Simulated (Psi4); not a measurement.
**A workflow on [CH3]+ (SMILES [CH3+])**

Wanted: a geometry optimisation (PBEh-3c/def2-mSVP), then the harmonic vibrations, then a single-point energy (MP2/def2-TZVPP) of [CH3]+. 

Program for the calculation: Psi4 1.11.

## Step 1: Starting point

[CH3]+: 4 atoms, total charge +1, spin state singlet. SMILES: `[CH3+]`. Geometry: relaxed at GFN2-xTB. The run starts from this shape.

Bond lengths: C1–H2 1.103 Å, C1–H3 1.103 Å, C1–H4 1.103 Å. Angles: H2–C1–H3 119.9°, H2–C1–H4 120.1°, H3–C1–H4 120.0°.

## Step 2: A structure relaxation at PBEh-3c/def2-mSVP (density fitting) (run 1)

input.dat reads:

```
memory 1.6 GB

molecule m {
  1 1
  C      0.00079368    -0.00083148    -0.00001890
  H      0.51391102     1.14164024     1.66705970
  H     -1.89286307     0.19377252    -0.84901615
  H      1.37815837    -1.33458128    -0.81804354
  units bohr
}

set {
  geom_maxiter 60
}

opt('pbeh-3c')
```

Launch:

```
$ psi4 input.dat output.dat -n 1
```

output.dat:

```text
[...]
  Running in c1 symmetry.
[...]
  Nuclear repulsion =    9.465339769325226
[...]
  Multiplicity = 1
[...]
  Nalpha       = 4
  Nbeta        = 4
[...]
    Number of basis functions: 21
[...]
   @DF-RKS iter   1:   -39.37736374525432   -1.55576e-01   3.34712e-03 ADIIS/DIIS
[...]
   @DF-RKS iter   6:   -39.38146746659775    3.55271e-14   2.85998e-10 DIIS
[...]
    Orbital Energies [Eh]
    ---------------------
    Doubly Occupied:
       1A    -10.898822     2A     -1.128020     3A     -0.847078
       4A     -0.847014
[...]
  @DF-RKS Final Energy:   -39.38146746659775
   => Energetics <=
    Nuclear Repulsion Energy =              9.6098850514588285
    One-Electron Energy =                 -68.0006938805395862
    Two-Electron Energy =                  22.5975779230438256
    DFT Exchange-Correlation Energy =      -3.5886371340162024
    Empirical Dispersion Energy =           0.0004005734553774
    VV10 Nonlocal Energy =                  0.0000000000000000
    Total Energy =                        -39.3814674665977478
[...]
 Multipole Moments:
 ------------------------------------------------------------------------------------
     Multipole            Electronic (a.u.)      Nuclear  (a.u.)        Total (a.u.)
 ------------------------------------------------------------------------------------
 L = 1.  Multiply by 2.5417464519 to convert [e a0] to [Debye]
 Dipole X            :          0.0001179           -0.0001695           -0.0000516
 Dipole Y            :         -0.0001961            0.0002463            0.0000502
 Dipole Z            :          0.0000693           -0.0000768           -0.0000075
 Magnitude           :                                                    0.0000724
[...]
  -Total Gradient:
     Atom            X                  Y                   Z
    ------   -----------------  -----------------  -----------------
       1        0.000034602915    -0.000044362158     0.000010546947
       2       -0.000019210973     0.000030223384     0.000010665686
       3       -0.000019322478     0.000020422780    -0.000001186915
       4        0.000004974870    -0.000006270799    -0.000019412569
[...]
    Final optimized geometry and variables:
    Molecular point group: c1
    Full point group: C1
    Geometry (in Bohr), charge = 1, multiplicity = 1:
    C            0.000028696983    -0.000041692825     0.000013007190
    H            0.507465188216     1.123761528187     1.641861669004
    H           -1.865173072871     0.190478024734    -0.837148883612
    H            1.357366194595    -1.313743123596    -0.804867659772
    Psi4 run time: 0:00:07.13
[...]
```

On the terminal:

```text
Optimizer: Optimization complete!
```

Run time: 8.1 s. Hardware: 1 thread of Intel Xeon 6975P-C (Granite Rapids), shared host; peak memory 0.28 GiB.

Step by step:

```
step  energy from the first frame kept (eV)  largest force (eV/Å)
   0                                 0.0000                0.5897
   1                                -0.0146                0.0522
   2                                 0.0244                1.1868
   3                                -0.0133                0.2328
   4                                -0.0147                0.0029
```

After the run. Bond lengths: C1–H2 1.087 Å, C1–H3 1.087 Å, C1–H4 1.087 Å. Angles: H2–C1–H3 120.0°, H2–C1–H4 120.0°, H3–C1–H4 120.0°.

## Step 3: Vibrational wavenumbers at PBEh-3c/def2-mSVP (density fitting) (run 2)

job.py reads:

```python
import psi4

psi4.set_memory(1600000000)
psi4.set_num_threads(1)
psi4.core.set_output_file('psi4.out', False)

mol = psi4.geometry("""
1 1
C      0.000322    -0.000344    -0.000001
H      0.268846     0.594347     0.868828
H     -0.986700     0.100475    -0.443008
H      0.718595    -0.695525    -0.425926
units angstrom
""")

psi4.set_options({
    't': 600.0,
    'rotational_symmetry_number': 6,
})

energy_value = psi4.frequency('pbeh-3c', molecule=mol)
print('E =', round(energy_value, 9))
for k in ('ZPVE', 'ENTHALPY', 'GIBBS FREE ENERGY'):
    print(f'{k}: {psi4.variable(k):.8f} Eh')
```

Launch:

```
$ python job.py
```

psi4.out:

```text
[...]
  Running in c1 symmetry.
[...]
  Nuclear repulsion =    9.609882749521002
[...]
  Multiplicity = 1
[...]
  Nalpha       = 4
  Nbeta        = 4
[...]
    Number of basis functions: 21
[...]
   @DF-RKS iter   1:   -39.37808899846358   -1.40111e-01   3.30286e-03 ADIIS/DIIS
[...]
   @DF-RKS iter   7:   -39.38146656781426   -1.68399e-12   3.26372e-09 DIIS
[...]
    Orbital Energies [Eh]
    ---------------------
    Doubly Occupied:
       1A    -10.898821     2A     -1.128024     3A     -0.847062
       4A     -0.847037
[...]
  @DF-RKS Final Energy:   -39.38146656781426
   => Energetics <=
    Nuclear Repulsion Energy =              9.6099642524258346
    One-Electron Energy =                 -68.0008277592569215
    Two-Electron Energy =                  22.5976392329950464
    DFT Exchange-Correlation Energy =      -3.5886428369440062
    Empirical Dispersion Energy =           0.0004005429657882
    VV10 Nonlocal Energy =                  0.0000000000000000
    Total Energy =                        -39.3814665678142646
[...]
 Multipole Moments:
 ------------------------------------------------------------------------------------
     Multipole            Electronic (a.u.)      Nuclear  (a.u.)        Total (a.u.)
 ------------------------------------------------------------------------------------
 L = 1.  Multiply by 2.5417464519 to convert [e a0] to [Debye]
 Dipole X            :          0.0003583           -0.0001685            0.0001899
 Dipole Y            :         -0.0003071            0.0002464           -0.0000607
 Dipole Z            :          0.0000736           -0.0000771           -0.0000035
 Magnitude           :                                                    0.0001994
[...]
  -Total Gradient:
     Atom            X                  Y                   Z
    ------   -----------------  -----------------  -----------------
       1       -0.000654082138     0.000271207030    -0.000001807988
       2       -0.000136306986     0.000084905999     0.000009757148
       3        0.000474206025     0.000012291075     0.000270255062
       4        0.000316616477    -0.000367547078    -0.000276924544
[...]
  ==> Harmonic Vibrational Analysis <==
[...]
  Freq [cm^-1]                1441.6679           1454.4740           1455.0679
[...]
  IR activ [km/mol]            10.9918             16.1041             16.1023
[...]
  Freq [cm^-1]                3146.4237           3358.7919           3359.0259
[...]
  IR activ [km/mol]             0.0003             80.1231             80.2113
[...]
  Total E_0, Enthalpy at 0 [K]                                                          -39.34908228 [Eh]
[...]
  Total H, Enthalpy at  600.00 [K]                                                      -39.34083311 [Eh]
[...]
  Total G, Gibbs energy at  600.00 [K]                                                  -39.38954603 [Eh]
[...]
```

Standard output:

```text
E = -39.381467464
ZPVE: 0.03238518 Eh
ENTHALPY: -39.34083311 Eh
GIBBS FREE ENERGY: -39.38954603 Eh
```

Run time: 22 s. Hardware: 1 thread of Intel Xeon 6975P-C (Granite Rapids), shared host; peak memory 0.27 GiB.

## Step 4: The energy at MP2/def2-TZVPP (density fitting, density fitting for correlation) (run 3)

calc.inp reads:

```
memory 1600 mb

molecule system {
  1 1
  C      0.000322    -0.000344    -0.000001
  H      0.268846     0.594347     0.868828
  H     -0.986700     0.100475    -0.443008
  H      0.718595    -0.695525    -0.425926
}

set basis def2-TZVPP
set num_frozen_docc 1

E, wfn = energy('mp2', return_wfn=True)
print_variables()
```

Launch:

```
$ psi4 -n 1 calc.inp calc.out
```

calc.out:

```text
[...]
  Running in c1 symmetry.
[...]
  Nuclear repulsion =    9.609882749521002
[...]
  Multiplicity = 1
[...]
  Nalpha       = 4
  Nbeta        = 4
[...]
    Number of basis functions: 73
[...]
   @DF-RHF iter   1:   -39.21279158807069   -3.37913e-01   2.76057e-03 DIIS/ADIIS
[...]
   @DF-RHF iter   8:   -39.24857712969131   -1.23634e-12   1.71554e-09 DIIS
[...]
    Orbital Energies [Eh]
    ---------------------
    Doubly Occupied:
       1A    -11.681024     2A     -1.277410     3A     -0.951760
       4A     -0.951691
[...]
  @DF-RHF Final Energy:   -39.24857712969131
   => Energetics <=
    Nuclear Repulsion Energy =              9.6098827495210024
    One-Electron Energy =                 -67.9931496324796001
    Two-Electron Energy =                  19.1346897532672777
    Total Energy =                        -39.2485771296913128
[...]
 Multipole Moments:
 ------------------------------------------------------------------------------------
     Multipole            Electronic (a.u.)      Nuclear  (a.u.)        Total (a.u.)
 ------------------------------------------------------------------------------------
 L = 1.  Multiply by 2.5417464519 to convert [e a0] to [Debye]
 Dipole X            :          0.0001149           -0.0001685           -0.0000536
 Dipole Y            :         -0.0002000            0.0002464            0.0000464
 Dipole Z            :          0.0000729           -0.0000771           -0.0000043
 Magnitude           :                                                    0.0000710
[...]
```

Wall time 1.5 s (1 thread of Intel Xeon 6975P-C (Granite Rapids), shared host); peak memory 0.2 GiB.

## Step 5: Outcome

| quantity | value |
| --- | --- |
| run 1, PBEh-3c/def2-mSVP: total energy at the end | -39.38147 Eh |
| run 1, PBEh-3c/def2-mSVP: HOMO energy | -23.05 eV |
| run 1, PBEh-3c/def2-mSVP: LUMO energy | -12.06 eV |
| run 1, PBEh-3c/def2-mSVP: HOMO–LUMO gap | 10.99 eV |
| run 2, PBEh-3c/def2-mSVP: lowest harmonic wavenumber | 1442 cm⁻¹ |
| run 2, PBEh-3c/def2-mSVP: highest harmonic wavenumber | 3359 cm⁻¹ |
| run 2, PBEh-3c/def2-mSVP: zero-point energy | 85.0 kJ/mol |
| run 2, PBEh-3c/def2-mSVP: ideal-gas entropy at 600 K (symmetry number 6 as used) | 50.9 cal/(mol K) |
| run 3, MP2/def2-TZVPP: total energy | -39.37957 Eh |
| run 3, MP2/def2-TZVPP: HOMO energy (Hartree–Fock orbitals) | -25.90 eV |
| run 3, MP2/def2-TZVPP: LUMO energy (Hartree–Fock orbitals) | -7.73 eV |
| run 3, MP2/def2-TZVPP: HOMO–LUMO gap (Hartree–Fock orbitals) | 18.17 eV |
| run 3, MP2/def2-TZVPP: correlation energy (1 core orbital frozen) | -131.0 mEh |

What this shows: The optimisation (run 1, PBEh-3c/def2-mSVP) took 5 steps and changed the energy by -0.015 eV. All 6 modes (run 2, PBEh-3c/def2-mSVP) are real, so the shape is a minimum at this level.
